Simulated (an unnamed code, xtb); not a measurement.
C5H7O+: 5 structures ranked

5 gas-phase structures of C5H7O+, from a drawn sample of its isomers (lower ones may exist). Each was relaxed with GFN2-xTB; where two conformers were screened, the lower at r2SCAN-D4/def2-SVP is listed:

A. `C=C[C@H](C)C#[O+]`, a singlet
B. `C=CCCC#[O+]`, a singlet
C. `[O+]#CCC1CC1`, a singlet
D. `C/C=C/CC#[O+]`, a singlet
E. `C=C(C)CC#[O+]`, a singlet

Problem. Make a reasoned guess at their ranking by r2SCAN-D4/def2-SVP single-point energy.

Solution. Calculated order at r2SCAN-D4/def2-SVP: D (0.0), E (0.4), A (2.0), B (3.1), C (4.5) kcal/mol. Less than 1 kcal/mol parts D and E, so the order within that pair means little.

Energies above the lowest of each column, in kcal/mol; the last columns are at PBE0-D3(BJ)/def2-SVP geometries:

| structure | GFN2-xTB | HF/STO-3G | r2SCAN-D4/def2-SVP | PBE0-D3(BJ)/def2-SVP | CCSD(T)/def2-SVP + ΔMP2/def2-TZVPP |
| --- | --- | --- | --- | --- | --- |
| D | 0.0 | 4.3 | 0.0 | 0.0 | 0.0 |
| E | 0.9 | 3.6 | 0.4 | 1.6 | 0.3 |
| A | 5.8 | 2.5 | 2.0 | 2.9 | 0.6 |
| B | 7.9 | 5.4 | 3.1 | 3.6 | 1.3 |
| C | 1.9 | 0.0 | 4.5 | 3.9 | 7.5 |

CCSD(T)/def2-SVP + ΔMP2/def2-TZVPP puts D lowest, with A and E within 1 kcal/mol; HF/STO-3G picks C. Flexible structures stand in one conformer each, not always the lowest. ΔMP2 is the change of the MP2 energy from the smaller to the larger basis.

Over these structures GFN2-xTB departs from r2SCAN-D4/def2-SVP by 2.4 kcal/mol on average once a common shift is removed. The r2SCAN-D4/def2-SVP energy: about 3.3 s on a shared host (unnamed code).

Hardware for the timed runs behind this: 2 threads of Intel Xeon. The machines were shared with other jobs. The unnamed code was a development build.
